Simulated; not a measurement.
Cost and result for the atomization energy of `CC(O)(O)C=O` (12 atoms, 11 bonds).

```xyz
12

C     0.688    1.038   -0.642
C    -0.240    0.110    0.103
O    -1.480    0.118   -0.576
O    -0.386    0.486    1.427
C     0.246   -1.338    0.052
O     0.398   -1.994    1.047
H     0.287    2.050   -0.577
H     0.755    0.753   -1.693
H     1.681    1.019   -0.193
H    -2.146   -0.177    0.055
H    -0.200   -0.306    1.957
H     0.397   -1.758   -0.960
```

The species carries charge 0 and has multiplicity 1. The structure was optimised at the PBE0-D4/def2-TZVP level. It is one conformer, not always the lowest. Program: an electronic-structure code. All runs use 4 threads of an Arm Neoverse V2 on a shared host. Times are those of one run each, without the atoms' runs, and a repeat can differ threefold. Electronic energies, without spin–orbit coupling; frozen cores. CCSD(T)/CBS adds CCSD(T) − MP2 in def2-TZVPP to the MP2 limit, and its time is that of the two runs behind it. T1 = 0.014. B3LYP takes the VWN-RPA correlation (the form of Gaussian; ORCA's B3LYP/G). HSE06 is the plane-wave form, built on full-range PBE exchange.

CCSD(T)/CBS is a level of theory with its own doubt, some kJ/mol a heavy atom from the limit and from the frozen cores, so smaller differences don't rank the functionals.

```csv
level,functions,wall time,atomization (kJ/mol),difference from CCSD(T)/CBS,per bond
revPBE-D4/def2-TZVPP,270,2.2 s,4951.0,8.1,0.7
BLYP-D4/def2-TZVPP,270,2.2 s,4956.2,13.3,1.2
PBE-D4/def2-TZVPP (with forces),270,2.7 s,5104.6,161.7,14.7
PBE0-D4/def2-TZVPP,270,3.2 s,4955.4,12.5,1.1
HSE06-D4/def2-TZVPP,270,3.4 s,4960.3,17.4,1.6
B3LYP-D4/def2-TZVPP (with forces),270,4.9 s,4923.7,-19.2,-1.7
PBE-QIDH/def2-TZVPP,270,7 s,4900.4,-42.5,-3.9
ωB97X-V/def2-TZVPP,270,8 s,4944.4,1.5,0.1
CCSD(T)/def2-SVP,114,11 s,4697.1,-245.8,-22.3
ωB97M-V/def2-TZVPP (with forces),270,12 s,4956.1,13.2,1.2
MP2/def2-QZVPP,522,34 s,5020.2,77.3,7.0
CCSD(T)/def2-TZVPP,270,5.5 min,4807.4,-135.5,-12.3
CCSD(T)/CBS(def2),–,6.1 min,4942.9,0.0,0.0
```

At CCSD(T), def2-SVP lies −245.8 kJ/mol from the extrapolated value and def2-TZVPP −135.5 kJ/mol: correlation converges slowly with the basis, and small sets miss more of it in the bonded molecule than in its fragments. The D4 term adds +34.8 kJ/mol with B3LYP and +18.2 kJ/mol with PBE0; it sums over pairs of atoms, weighted by their polarisabilities, and B3LYP, whose exchange is more repulsive, gets the larger term. From r2SCAN to r2SCAN0 (25 % exact exchange), in def2-TZVPP and without D4, the atomization energy moves by −119.3 kJ/mol: exact exchange takes away binding that semilocal exchange gives to molecules.
